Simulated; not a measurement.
Reactions of `CC1(N)OCO1`.

Gas-phase electronic energies from the program, PBE0-D4/def2-TZVP geometries. CBS: MP2 limit from def2 TZ/QZ plus the TZ coupled-cluster correction, frozen cores. This one scheme is used for every species, atoms too. DFT in def2-TZVPP. Open shells (•) are unrestricted, without spin–orbit coupling. Spin–orbit coupling would lower the free atoms: a little for C, O. One conformer a species, not always the lowest.

```csv
reaction,HF/CBS(def2) (kcal/mol),MP2/CBS(def2) (kcal/mol),ωB97X-V (kcal/mol)
`CC1(N)OCO1` → `N=C(O)CCO`,-16.3,-17.8,-14.0
`CC1(N)OCO1` → `COC(O)C=N`,0.8,3.5,5.3
`CC1(N)OCO1` → `CC(O)NC=O`,-25.5,-24.4,-21.6
`CC1(N)OCO1` + H–F → `CC1(F)OCO1` + NH₃,-5.5,2.0,-2.8
`CC1(N)OCO1` → 3 C• + 7 H• + N• + 2 O•,846.9,1259.6,1238.4
`CC1(N)OCO1` → `COCC(=N)O`,-8.2,-5.5,-4.0
```

(1) Give the CCSD(T)/CBS values in the same order. (Best estimate.)

Largest T1 diagnostic: 0.014, for `CC(O)NC=O`.

Answers

(1) The program gave: -17.4, 2.0, -23.4, 0.1, 1232.1, -6.1 kcal/mol.

Wall times of runs on species here: CCSD(T)/def2-TZVPP single point (8 runs), 0.25 s to 6.6 min each. They ran on 2 to 4 threads of various AMD EPYC, Arm Neoverse and Intel Xeon processors (where recorded). Some shared hosts; development build.
